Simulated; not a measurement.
Consider the substitution at a C–C bond: `C#CC(C)N` + `OCF` → `C#COCF` + `CCN`.

Isolated molecules relaxed with PBE0-D4/def2-TZVP; ΔE leaves out vibrations. CBS: MP2 limit from def2 TZ/QZ plus the TZ coupled-cluster correction, frozen cores. Functionals use def2-TZVPP. One conformer a species, not always the lowest.

(1) Is it downhill or uphill in electronic energy at CCSD(T)/CBS, and by how much? (An estimate is asked.)

(2) What do these levels give: BHLYP-D4, PBE, BLYP, BHLYP, LC-ωPBE, SCS-MP2/def2-QZVPP? (Estimate.)

Largest T1 diagnostic among the species: 0.013.

Answers

(1) The program gave: Uphill: ΔE = +99.9 kJ/mol.

(2) The program gave: BHLYP-D4 89.4, PBE 83.5, BLYP 80.7, BHLYP 86.3, LC-ωPBE 88.0, SCS-MP2/def2-QZVPP 100.6 kJ/mol.

Leaving LDA and LC-ωPBE aside and taking each functional with its dispersion term where it has one, the values, not all of them listed here, spread over 8.5 kJ/mol, from BLYP-D4 to PBE-QIDH. From BLYP to BHLYP (50 % exact exchange), in def2-TZVPP and without D4, ΔE moves by +5.6 kJ/mol.

Wall times of runs on species here (6 to 12 atoms): BLYP-D4/def2-TZVPP single point (4 runs), 0.75 to 2 s each; PBE0-D4/def2-TZVP vibrational analysis (4 runs), 24 s to 2 min each. They ran on 2 to 4 threads of Arm Neoverse V2 (where recorded). Some hosts were shared, and the program was a development build.
